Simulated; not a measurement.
# C₃H₆O₂: geometry at several levels, part 2 of 2

The task, for C₃H₆O₂: geometry at several levels.

Gaussian bases.

**5. Relaxation, LDA/def2-SVP**

The input, input.yaml:

```yaml
crystal:
  periodic: [false, false, false]
  atoms:
    - { symbol: C, position_ang: [-1.85489503, 0.40422987, 0.29360198] }
    - { symbol: C, position_ang: [-0.93520043, -0.56381177, -0.43253038] }
    - { symbol: O, position_ang: [0.2522269, 0.10281771, -0.93053348] }
    - { symbol: C, position_ang: [1.27314374, 0.23230739, -0.05983164] }
    - { symbol: O, position_ang: [1.29188398, -0.15682665, 1.08690751] }
    - { symbol: H, position_ang: [-2.79136074, -0.11186896, 0.58722478] }
    - { symbol: H, position_ang: [-1.37246833, 0.78732298, 1.21388903] }
    - { symbol: H, position_ang: [-2.122245, 1.26250221, -0.35457882] }
    - { symbol: H, position_ang: [-1.41692149, -0.98460892, -1.33668444] }
    - { symbol: H, position_ang: [-0.62513037, -1.39355424, 0.23520383] }
    - { symbol: H, position_ang: [2.11443679, 0.75995038, -0.57966836] }
basis:
  gaussian: { orbitals: def2-SVP }
hamiltonian:
  xc: lda
relax:
  f_tol: 0.002
  max_steps: 150
```

Command:

```bash
$ dft run input.yaml --threads 4 --pin off --max-ram 10240MiB --backend cpu --events-out ev --progress --plain --runs-dir out
```

The log of the run, shortened:

```text
Warning: RAYON_NUM_THREADS=4 ignored (pool sized by the plan → 4); use --threads N
[...]
Functional definition: SPW92
[...]
1108 factors; their error is unknown
[...]
mean field -7238.39009133 eV, -266.0059294993 hartree, gradient 1.7e-5 eV, S^2 0.000000; 0 other end points of the search recorded, 0 dependent functions left out
[...]
reference -7238.39011855 eV, -266.0059304996 hartree; 20, 20 occupied and 80, 80 virtual orbitals, 1108 factors
relax step   1: F+E_penalty+E_count = -7238.39009133 eV  Δ(F+E_penalty+E_count) = +0.000e0 eV  max|allowed force component| = 7.632e-1 eV/Å  Δτ_max = 0.0000 Å  (28 SCF iters, accepted)
[...]
relax step   4: F+E_penalty+E_count = -7238.41989520 eV  Δ(F+E_penalty+E_count) = +1.611e-4 eV  max|allowed force component| = 1.941e-1 eV/Å  Δτ_max = 0.0202 Å  (30 SCF iters, rejected (line search))
[...]
Atom 1 at    -0.929074    -0.568156    -0.447885 Å, force    -0.000284     0.000296     0.000325 eV/Å
Atom 2 at     0.242547     0.076507    -0.943565 Å, force    -0.000515    -0.001204     0.000043 eV/Å
Atom 3 at     1.219067     0.245102    -0.057056 Å, force     0.001222     0.000459    -0.001120 eV/Å
Atom 4 at     1.185181    -0.103940     1.094756 Å, force    -0.000073    -0.000141     0.000746 eV/Å
Atom 5 at    -2.753622    -0.103533     0.605462 Å, force    -0.000526    -0.000166     0.000163 eV/Å
Atom 6 at    -1.297460     0.761326     1.205114 Å, force     0.000129     0.000045    -0.000231 eV/Å
Atom 7 at    -2.078110     1.265388    -0.345640 Å, force     0.000300    -0.000395     0.000084 eV/Å
Atom 8 at    -1.430560    -0.987428    -1.345023 Å, force    -0.000310     0.000314    -0.000434 eV/Å
Atom 9 at    -0.616709    -1.402209     0.220564 Å, force     0.000299     0.001000    -0.000219 eV/Å
Atom 10 at     2.085034     0.759373    -0.555939 Å, force     0.000143     0.000114     0.000511 eV/Å
Dipole moment:    -0.255440     0.009788    -0.265185 e Å
```

Wall time 21 s (4 threads of Intel Xeon at 2.50GHz (Skylake/Cascade Lake), shared host); peak memory 0.14 GiB.

Step by step:

```csv
step,E - E(step 1) (eV),largest force component (eV/Å)
1,0.0000,0.7632
2,-0.0268,0.3466
3,-0.0300,0.2144
4,-0.0298,0.1941
5,-0.0313,0.0804
6,-0.0317,0.0475
7,-0.0318,0.0181
8,-0.0319,0.0127
9,-0.0319,0.0102
10,-0.0319,0.0164
11,-0.0319,0.0069
12,-0.0319,0.0059
13,-0.0319,0.0012
```

Step 1 is the start. Step 4 was tried and not accepted.

Before: Bond lengths: C1–C2 1.520 Å, C2–O3 1.450 Å, O3–C4 1.348 Å, C4–O5 1.211 Å, C1–H6 1.109 Å, C1–H7 1.107 Å, C1–H8 1.108 Å, C2–H9 1.108 Å, C2–H10 1.109 Å, C4–H11 1.121 Å. Angles (14 of 16 angles, heavy atoms first): C1–C2–O3 111.5°, C2–O3–C4 116.3°, O3–C4–O5 126.3°, C1–C2–H9 111.6°, C1–C2–H10 111.0°, O3–C2–H9 104.5°, O3–C2–H10 108.8°, C2–C1–H6 109.9°, C2–C1–H7 110.7°, C2–C1–H8 111.1°, O3–C4–H11 108.3°, O5–C4–H11 125.4°, H9–C2–H10 109.2°, H6–C1–H7 108.0°.

After: Bond lengths: C1–C2 1.503 Å, C2–O3 1.426 Å, O3–C4 1.330 Å, C4–O5 1.204 Å, C1–H6 1.110 Å, C1–H7 1.110 Å, C1–H8 1.110 Å, C2–H9 1.110 Å, C2–H10 1.114 Å, C4–H11 1.124 Å. Angles (14 of 16 angles, heavy atoms first): C1–C2–O3 111.4°, C2–O3–C4 115.4°, O3–C4–O5 125.5°, C1–C2–H9 112.0°, C1–C2–H10 110.5°, O3–C2–H9 105.1°, O3–C2–H10 108.5°, C2–C1–H6 110.4°, C2–C1–H7 110.1°, C2–C1–H8 111.1°, O3–C4–H11 109.1°, O5–C4–H11 125.4°, H9–C2–H10 109.2°, H6–C1–H7 108.0°.

**6. Relaxation, PBE-D4/def2-SVP**

Edit input.yaml of step 5 so:

```diff
@@ -17,3 +17,4 @@
 hamiltonian:
-  xc: lda
+  xc: pbe
+  dispersion: d4
 relax:
```

Command:

```bash
$ dft run input.yaml --threads 4 --pin off --max-ram 10240MiB --backend cpu --events-out ev --progress --plain --runs-dir out
```

The log of the run, shortened:

```text
Warning: RAYON_NUM_THREADS=4 ignored (pool sized by the plan → 4); use --threads N
[...]
Functional definition: PBE
[...]
1108 factors; their error is unknown
[...]
mean field -7289.07668260 eV, -267.8686273718 hartree, gradient 2.6e-5 eV, S^2 0.000000; 0 other end points of the search recorded, 0 dependent functions left out
[...]
reference -7289.07671190 eV, -267.8686284486 hartree; 20, 20 occupied and 80, 80 virtual orbitals, 1108 factors
relax step   1: F+E_penalty+E_count = -7289.25278662 eV  Δ(F+E_penalty+E_count) = +0.000e0 eV  max|allowed force component| = 8.287e-3 eV/Å  Δτ_max = 0.0000 Å  (29 SCF iters, accepted)
[...]
relax step   4: F+E_penalty+E_count = -7289.25279478 eV  Δ(F+E_penalty+E_count) = -4.668e-7 eV  max|allowed force component| = 2.655e-3 eV/Å  Δτ_max = 0.0005 Å  (19 SCF iters, accepted)
[...]
Atom 1 at    -0.935489    -0.564311    -0.432732 Å, force     0.000253     0.000316     0.000327 eV/Å
Atom 2 at     0.252139     0.101829    -0.931456 Å, force     0.000678    -0.000178    -0.000521 eV/Å
Atom 3 at     1.272286     0.232720    -0.060171 Å, force    -0.000706    -0.000417     0.000750 eV/Å
Atom 4 at     1.290464    -0.155165     1.087030 Å, force     0.000309     0.000431    -0.000306 eV/Å
Atom 5 at    -2.791257    -0.111233     0.586853 Å, force    -0.000298    -0.000177     0.000053 eV/Å
Atom 6 at    -1.371533     0.786187     1.214270 Å, force    -0.000339     0.000137     0.000295 eV/Å
Atom 7 at    -2.120513     1.262933    -0.354041 Å, force     0.000001     0.000218    -0.000120 eV/Å
Atom 8 at    -1.417575    -0.985038    -1.336612 Å, force    -0.000294     0.000126    -0.000311 eV/Å
Atom 9 at    -0.624889    -1.393864     0.234865 Å, force    -0.000048    -0.000286     0.000009 eV/Å
Atom 10 at     2.114115     0.760267    -0.578814 Å, force     0.000171     0.000058    -0.000295 eV/Å
Dipole moment:    -0.280225     0.015835    -0.255992 e Å
```

Wall time 11 s (4 threads of Intel Xeon at 2.50GHz (Skylake/Cascade Lake), shared host); peak memory 0.15 GiB.

The steps of the relaxation:

```
step  E - E(step 1) (eV)  largest force component (eV/Å)
   1              0.0000                          0.0083
   2              0.0000                          0.0066
   3              0.0000                          0.0042
   4              0.0000                          0.0027
   5              0.0000                          0.0008
```

Step 1 is the start.

Before: Bond lengths: C1–C2 1.520 Å, C2–O3 1.450 Å, O3–C4 1.348 Å, C4–O5 1.211 Å, C1–H6 1.109 Å, C1–H7 1.107 Å, C1–H8 1.108 Å, C2–H9 1.108 Å, C2–H10 1.109 Å, C4–H11 1.121 Å. Angles (14 of 16 angles, heavy atoms first): C1–C2–O3 111.5°, C2–O3–C4 116.3°, O3–C4–O5 126.3°, C1–C2–H9 111.6°, C1–C2–H10 111.0°, O3–C2–H9 104.5°, O3–C2–H10 108.8°, C2–C1–H6 109.9°, C2–C1–H7 110.7°, C2–C1–H8 111.1°, O3–C4–H11 108.3°, O5–C4–H11 125.4°, H9–C2–H10 109.2°, H6–C1–H7 108.0°.

After: Bond lengths: C1–C2 1.520 Å, C2–O3 1.450 Å, O3–C4 1.348 Å, C4–O5 1.211 Å, C1–H6 1.109 Å, C1–H7 1.107 Å, C1–H8 1.108 Å, C2–H9 1.107 Å, C2–H10 1.109 Å, C4–H11 1.121 Å. Angles (14 of 16 angles, heavy atoms first): C1–C2–O3 111.5°, C2–O3–C4 116.2°, O3–C4–O5 126.3°, C1–C2–H9 111.7°, C1–C2–H10 111.0°, O3–C2–H9 104.5°, O3–C2–H10 108.7°, C2–C1–H6 109.9°, C2–C1–H7 110.7°, C2–C1–H8 111.1°, O3–C4–H11 108.4°, O5–C4–H11 125.3°, H9–C2–H10 109.2°, H6–C1–H7 108.0°.

**7. Geometries side by side**

```
          level  C1–C2 (Å)  C2–O3 (Å)  O3–C4 (Å)  rotational constants (MHz)  dipole (D)  CPU time
      HF/STO-3G     1.5449     1.4421     1.3867      9449.6, 3910.2, 3199.6        0.89      32 s
      HF/6-31G*     1.5172     1.4289     1.3159         10391, 3806.9, 3219        2.02      60 s
   LDA/def2-SVP     1.5028     1.4262     1.3296      9873.3, 4006.7, 3308.9        1.77      58 s
PBE-D4/def2-SVP     1.5198     1.4501     1.3479      9990.5, 3740.1, 3151.3        1.82      34 s
```

Constants are for the commonest isotopes at the equilibrium geometry; times are CPU times of the relaxations.

**8. What came out**

The summary covers parts 1 to 2.

| quantity | value |
| --- | --- |
| C1–C2 at PBE-D4/def2-SVP | 1.520 Å |
| C2–O3 at PBE-D4/def2-SVP | 1.450 Å |
| O3–C4 at PBE-D4/def2-SVP | 1.348 Å |

In words: The C1–C2 distance spreads over 0.042 Å, from LDA/def2-SVP (shortest) to HF/STO-3G.
